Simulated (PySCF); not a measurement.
# Homolysis of chlorobenzene, bond by bond

Molecule: chlorobenzene, `Clc1ccccc1` (C6H5Cl). Coordinates in Å; atoms count from 1 in this order:
```
Cl    3.0557    0.2250   -0.0133
C     1.3269    0.0975   -0.0081
C     0.5538    1.2578    0.0088
C    -0.8353    1.1477    0.0127
C    -1.4451   -0.1062   -0.0002
C    -0.6586   -1.2574   -0.0170
C     0.7317   -1.1634   -0.0211
H     1.0434    2.2329    0.0187
H    -1.4446    2.0544    0.0258
H    -2.5343   -0.1861    0.0028
H    -1.1292   -2.2434   -0.0271
H     1.3582   -2.0567   -0.0341
```

Energies: M06-2X/def2-TZVP (PySCF, density fitting, integration grid level 3) on PBE0-D3(BJ)/def2-SVP structures. Thermal corrections: GFN2-xTB frequencies, unscaled, ideal gas at 298.15 K and 1 bar, quasi-RRHO entropy. These were taken at the GFN2-xTB minima.

| bond | r / Å | radicals | BDE(298 K) / kcal/mol | BDFE / kcal/mol | D₀ / kcal/mol | Dₑ / kcal/mol |
| --- | --- | --- | --- | --- | --- | --- |
| Cl1–C2 | 1.734 | Cl• + `[c]1ccccc1` | 97.3 | 87.1 | 96.5 | 98.9 |
| C4–H | 1.093 | `Clc1c[c]ccc1` + H• | 111.3 | 102.3 | 109.8 | 118.0 |
| C5–H | 1.092 | `Clc1cc[c]cc1` + H• | 111.8 | 103.2 | 110.3 | 118.5 |
| C3–H | 1.091 | `Clc1[c]cccc1` + H• | 112.7 | 103.7 | 111.2 | 119.4 |

Homolysis to relaxed radicals in the gas phase; the table need not hold every single bond outside rings.

Weakest of these: Cl1–C2 (97.3 kcal/mol); highest value: C3–H (112.7 kcal/mol).

Against the Active Thermochemical Tables (version 1.112): Cl1–C2 406 (computed 407, error 1) kJ/mol.

Note: spin-orbit coupling is left out of the energies, which matters for open shells on the heavier atoms; the order of C4–H and C5–H, of C5–H and C3–H is undecided: the gaps lie inside the method's error (some 10 kJ/mol, one structure a species).

Structures, frequencies and single points took 4.5 min of wall time on 1 thread of Intel Xeon 6975P-C (shared host), launched as `OMP_NUM_THREADS=1 python redox_run.py task.json out`.
